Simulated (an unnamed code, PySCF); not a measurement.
Wanted: the gas-phase enthalpy of formation of CCC(F)(F)[SiH3] [1,1-difluoropropylsilane] at 298 K. Reaction (SMILES): CCC(F)(F)[SiH3] [1,1-difluoropropylsilane] + 4 C (CH4) → 2 CC (C2H6) [ethane] + 2 CF (CH3F) [fluoromethane] + C[SiH3] [methylsilane]; bond separation energy.

Geometries: B3LYP-D3(BJ)/def2-TZVP minima from the unnamed code, one conformer each, not searched for the lowest. Correlated levels leave the core frozen unless marked. Open shells are spin-unrestricted. Spin-orbit coupling is left out. No relativistic terms. CBS marks a two-point X^-3 extrapolation of the correlation energy; Hartree-Fock from the larger set. [CCSD(T)-MP2]/basis is that difference in the basis named. Thermal terms are rigid-rotor harmonic-oscillator values from B3LYP-D3(BJ) frequencies (unnamed code or PySCF) at 298.15 K and 1 atm. 1 Eh = 627.5095 kcal/mol. PBE is always shown; the other two functionals were drawn at random. The atomisation route leaves out scalar relativity and anharmonic zero-point terms, the atoms' spin-orbit terms, and in the frozen-core level the core correlation. Atomic data: G2/97 table in ASE, which holds older values for B and Si.

Tabulated enthalpies of formation of the partners: C (CH4) -17.8 kcal/mol, ATcT 1.112; CC (C2H6) -20.0 kcal/mol, ATcT 1.112; CF (CH3F) -56.5 kcal/mol, ATcT 1.112; C[SiH3] -7.0 kcal/mol, G2/97 table. G2/97 and CRC values are older and not checked against later work.

```tsv
level	computed ΔH of the reaction (kcal/mol)	ΔHf by atomisation and measured atoms (kcal/mol)
PBE/def2-TZVPD (unnamed code)	18.5	-124.2
PBE0-D4/def2-TZVPD (unnamed code + dftd4)	18.7	-110.3
wB97X-V/def2-TZVPD (unnamed code)	19.5	-114.5
RI-MP2/CBS(cc-pV(T+d)Z,cc-pV(Q+d)Z)+[CCSD(T)-MP2]/cc-pV(T+d)Z (unnamed code)	19.9	-111.2
```

**Question.** Derive ΔHf from the reaction at each level, and compare how far the levels part by the two routes.

**Answer.** 
The partners sum to -88.8 kcal/mol (products minus other reactants), so ΔHf = (-88.8 - ΔH):
- PBE/def2-TZVPD: -107.3
- PBE0-D4/def2-TZVPD: -107.5
- wB97X-V/def2-TZVPD: -108.3
- RI-MP2/CBS(cc-pV(T+d)Z,cc-pV(Q+d)Z)+[CCSD(T)-MP2]/cc-pV(T+d)Z: -108.7
All levels span 1.4 kcal/mol by the reaction and 13.9 by atomisation; without PBE they span 1.2 and 4.2. The target has no sound value in the tables used.
